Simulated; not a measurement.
# triplet C3H6S2: levels of theory compared

Wanted: a comparison of 6 runs (UHF/def2-SVP, UB3LYP/6-31G*, U-r2SCAN/def2-SVP, UB2PLYP/def2-SVP, UBHLYP/def2-SVP, UBLYP/def2-SVP) of triplet C3H6S2. 

The calculation is run with an electronic-structure code.

36 further runs of the same task are left out: 36 set aside as unsound or not needed. Runs told in other sessions of the task aren't counted.

**1. The molecule**

C3H6S2: 11 atoms, total charge 0, spin state triplet. SMILES of the parent species: `C1CSCS1`. Geometry: relaxed at PBE0-D4/def2-TZVP. This is one conformer, not always the lowest. That shape belongs to the parent species and isn't relaxed for this state.

Bond lengths: C1–C2 1.513 Å, C2–S3 1.813 Å, S3–C4 1.822 Å, C1–S5 1.801 Å, C4–S5 1.798 Å, C1–H6 1.092 Å, C1–H7 1.092 Å, C2–H8 1.093 Å, C2–H9 1.091 Å, C4–H10 1.090 Å, C4–H11 1.091 Å. Some angles: C1–C2–S3 108.3°, C2–C1–S5 107.1°, C2–S3–C4 97.3°, S3–C4–S5 109.6°, C1–S5–C4 93.9°, C1–C2–H8 111.4°, C1–C2–H9 110.7°, S3–C2–H8 107.4°, S3–C2–H9 109.8°, C2–C1–H6 111.7°.

**2. The energy at UHF/def2-SVP (run 1)**

The input, molecule.yaml:

```yaml
crystal:
  periodic: [false, false, false]
  atoms:
    - {symbol: C, position_ang: [-0.884140, 0.667400, 0.338740]}
    - {symbol: C, position_ang: [-0.052770, -0.244590, 1.214210]}
    - {symbol: S, position_ang: [0.856960, -1.389600, 0.143020]}
    - {symbol: C, position_ang: [0.834790, -0.363800, -1.362210]}
    - {symbol: S, position_ang: [0.194950, 1.270030, -0.970780]}
    - {symbol: H, position_ang: [-1.248450, 1.536470, 0.891130]}
    - {symbol: H, position_ang: [-1.738290, 0.135820, -0.086800]}
    - {symbol: H, position_ang: [-0.681680, -0.845980, 1.875110]}
    - {symbol: H, position_ang: [0.648260, 0.334130, 1.817040]}
    - {symbol: H, position_ang: [1.849710, -0.244340, -1.742040]}
    - {symbol: H, position_ang: [0.220690, -0.855530, -2.117420]}
basis:
  gaussian:
    orbitals: def2-SVP
output: {orbitals: {seedname: orbitals}}
hamiltonian:
  xc: hf
accuracy: high
magnetization:
  spin_polarized: true
  initial_magnetization: 2
```

Started as:

```
$ dft run molecule.yaml --threads 1 --pin off --max-ram 3480MiB --events-out events.jsonl --progress --plain --runs-dir runs
```

Standard output:

```text
Warning: RAYON_NUM_THREADS=1 ignored (pool sized by the plan → 1); use --threads N
Functional definition: HF
  name "HF"
  exchange = exact_x
  correlation = 0
2572 factors; integrals over basis functions are off by at most 4.0e-9 eV
mean field evaluation 1: about -24802.9222 eV, gradient 1.7e1 eV
mean field evaluation 2: about -24802.9320 eV, gradient 1.7e1 eV
mean field evaluation 4: about -24805.2181 eV, gradient 4.2e0 eV
mean field evaluation 8: about -24806.2380 eV, gradient 1.0e0 eV
mean field evaluation 16: about -24806.3097 eV, gradient 6.2e-2 eV
mean field evaluation 32: about -24806.3011 eV, gradient 2.7e-1 eV
mean field evaluation 64: about -24805.3943 eV, gradient 3.1e0 eV
mean field evaluation 96: about -24804.1051 eV, gradient 5.5e0 eV
mean field -24806.31048871 eV, -911.6150961390 hartree, gradient 4.2e-8 eV, S^2 2.023672; 1 other end points of the search recorded, 0 dependent functions left out
reference -24806.31048871 eV, -911.6150961390 hartree; 29, 27 occupied and 79, 81 virtual orbitals, 2572 factors
Total energy: -24806.31048871 eV, -911.6150961390 hartree
```

Run time: 25 s. Hardware: 1 thread of Arm Neoverse V1, shared host; peak memory 0.51 GiB.

**3. A single-point energy at UB3LYP/6-31G(d) (spherical functions) (run 2)**

The input, run.yaml:

```yaml
basis:
  gaussian: {orbitals: 6-31G_st_-spherical.json}
crystal:
  periodic: [false, false, false]
  atoms:
    - {symbol: C, position_ang: [-0.884140, 0.667400, 0.338740]}
    - {symbol: C, position_ang: [-0.052770, -0.244590, 1.214210]}
    - {symbol: S, position_ang: [0.856960, -1.389600, 0.143020]}
    - {symbol: C, position_ang: [0.834790, -0.363800, -1.362210]}
    - {symbol: S, position_ang: [0.194950, 1.270030, -0.970780]}
    - {symbol: H, position_ang: [-1.248450, 1.536470, 0.891130]}
    - {symbol: H, position_ang: [-1.738290, 0.135820, -0.086800]}
    - {symbol: H, position_ang: [-0.681680, -0.845980, 1.875110]}
    - {symbol: H, position_ang: [0.648260, 0.334130, 1.817040]}
    - {symbol: H, position_ang: [1.849710, -0.244340, -1.742040]}
    - {symbol: H, position_ang: [0.220690, -0.855530, -2.117420]}
magnetization: {spin_polarized: true, initial_magnetization: 2}
hamiltonian: {xc: {name: B3LYP}}
accuracy: high
output: {orbitals: {seedname: orbitals}}
```

The basis set 6-31G* is read from a file made from the Basis Set Exchange's data (not shown).

Started as:

```
$ dft run run.yaml --threads 1 --pin off --max-ram 3480MiB --events-out events.jsonl --progress --plain --runs-dir runs
```

Standard output:

```text
Warning: RAYON_NUM_THREADS=1 ignored (pool sized by the plan → 1); use --threads N
Functional definition: B3LYP
  name "B3LYP"
  parameter a0 = 0.2
  parameter ax = 0.72
  parameter ac = 0.81
  exchange = (1 - a0 - ax)*slater_x + ax*b88_x + a0*exact_x
  correlation = (1 - ac)*vwn_rpa_c + ac*lyp_c
2222 factors; integrals over basis functions are off by at most 3.5e-9 eV
mean field evaluation 1: about -24868.2652 eV, gradient 3.4e1 eV
mean field evaluation 2: about -24858.5291 eV, gradient 5.2e1 eV
mean field evaluation 4: about -24873.6129 eV, gradient 9.2e0 eV
mean field evaluation 8: about -24874.4891 eV, gradient 1.1e0 eV
mean field evaluation 16: about -24874.5081 eV, gradient 1.7e-1 eV
mean field evaluation 32: about -24874.2904 eV, gradient 3.6e0 eV
mean field -24874.51033109 eV, -914.1213941189 hartree, gradient 1.5e-8 eV, S^2 2.005091; 5 other end points of the search recorded, 0 dependent functions left out
reference -24874.51036730 eV, -914.1213954495 hartree; 29, 27 occupied and 61, 63 virtual orbitals, 2222 factors
Total energy: -24874.51036730 eV, -914.1213954495 hartree
```

Wall time 44 s (1 thread of Arm Neoverse V1, shared host); peak memory 0.52 GiB.

Runs 3 to 5 aren't shown in full; the table further down has their settings and results.

**4. The energy at UBLYP/def2-SVP (run 6)**

The input, molecule.yaml:

```yaml
crystal:
  periodic: [false, false, false]
  atoms:
    - symbol: C
      position_ang: [-0.884140, 0.667400, 0.338740]
    - symbol: C
      position_ang: [-0.052770, -0.244590, 1.214210]
    - symbol: S
      position_ang: [0.856960, -1.389600, 0.143020]
    - symbol: C
      position_ang: [0.834790, -0.363800, -1.362210]
    - symbol: S
      position_ang: [0.194950, 1.270030, -0.970780]
    - symbol: H
      position_ang: [-1.248450, 1.536470, 0.891130]
    - symbol: H
      position_ang: [-1.738290, 0.135820, -0.086800]
    - symbol: H
      position_ang: [-0.681680, -0.845980, 1.875110]
    - symbol: H
      position_ang: [0.648260, 0.334130, 1.817040]
    - symbol: H
      position_ang: [1.849710, -0.244340, -1.742040]
    - symbol: H
      position_ang: [0.220690, -0.855530, -2.117420]
basis:
  gaussian:
    orbitals: def2-SVP
magnetization:
  spin_polarized: true
  initial_magnetization: 2
hamiltonian:
  xc: {name: BLYP}
accuracy: high
output: {orbitals: {seedname: orbitals}}
```

Started as:

```
$ dft run molecule.yaml --threads 1 --pin off --max-ram 3480MiB --events-out events.jsonl --progress --plain --runs-dir runs
```

Standard output:

```text
Warning: RAYON_NUM_THREADS=1 ignored (pool sized by the plan → 1); use --threads N
Functional definition: BLYP
  name "BLYP"
  parameter beta = 0.0042
  parameter a = 0.04918
  parameter b = 0.132
  parameter c = 0.2533
  parameter d = 0.349
  exchange = b88_x(beta = beta)
  correlation = lyp_c(a = a, b = b, c = c, d = d)
2572 factors; integrals over basis functions are off by at most 4.0e-9 eV
mean field evaluation 1: about -24849.8149 eV, gradient 5.1e1 eV
mean field evaluation 2: about -24808.8811 eV, gradient 9.6e1 eV
mean field evaluation 4: about -24855.6491 eV, gradient 3.2e1 eV
mean field evaluation 8: about -24863.4536 eV, gradient 1.4e0 eV
mean field evaluation 16: about -24863.4639 eV, gradient 5.6e-3 eV
mean field evaluation 32: about -24863.2807 eV, gradient 2.6e0 eV
mean field -24863.46394072 eV, -913.7154467603 hartree, gradient 4.4e-8 eV, S^2 2.002321; 6 other end points of the search recorded, 0 dependent functions left out
reference -24863.46399978 eV, -913.7154489307 hartree; 29, 27 occupied and 79, 81 virtual orbitals, 2572 factors
Total energy: -24863.46399978 eV, -913.7154489307 hartree
```

It took 39 s on 1 thread of Arm Neoverse V1, shared host; peak memory 0.44 GiB.

**5. The series**

```tsv
run	level	frozen core orbitals	energy (Eh)	HOMO energy (eV)	⟨S²⟩	wall time
1	UHF/def2-SVP	–	-911.615096	-3.69	2.024	25 s
2	UB3LYP/6-31G* (spherical functions)	–	-914.121395	-1.57	2.005	44 s
3	U-r2SCAN/def2-SVP	–	-913.671450	-0.89	2.006	2.8 min
4	UB2PLYP/def2-SVP	13	-913.355289	-2.28	2.011	34 s
5	UBHLYP/def2-SVP	–	-913.694064	-2.35	2.010	28 s
6	UBLYP/def2-SVP	–	-913.715449	-0.54	2.002	39 s
```

**6. Results**

```
                                 quantity          value
                      run 6: total energy  -913.71545 Eh
run 6: HOMO energy (highest over α and β)       -0.54 eV
                              run 6: ⟨S²⟩          2.002
```

In words: Totals of different functionals can't be ranked against each other. All runs together took 5.7 min, the longest 2.8 min.
